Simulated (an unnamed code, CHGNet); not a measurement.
**Tetradymite Bi₂Se₃: equilibrium volume per atom by level of theory**

No measured value is used here.

```csv
level (code),value (Å³/atom)
CHGNet 0.3.0,29.87
LDA (unnamed code),27.15
PBE (unnamed code),?
PBEsol (unnamed code),28.17
PBE-D3(BJ) (unnamed code),28.22
r²SCAN (unnamed code),30.26
r²SCAN+rVV10 (unnamed code),?
HSE06-D3(BJ) (unnamed code),27.28
```

Task: Fill in the missing entries.

Result: 
- PBE (unnamed code), value (Å³/atom): 31.88
- r²SCAN+rVV10 (unnamed code), value (Å³/atom): 29.04

Density-functional levels without +SOC have no spin–orbit coupling. LDA: LDA has no dispersion term either, though it tends to give short spacings of layers, chains or molecules. PBE, r²SCAN: for a layered or molecular solid the relaxed cell lies over 5 % above the published volume, where the minimum can be shallow. PBE, PBEsol, r²SCAN: the cell comes from a level without a dispersion term, which matters for the spacing of layers, chains or molecules. Cutoffs and k meshes differ between the levels. The unnamed code's density-functional and Hartree–Fock values are scalar-relativistic unless marked +SOC, with PAW data made under PBE.

Machine-learned potentials (CHGNet 0.3.0) are trained on DFT data: a solid inside that data is no test of them.
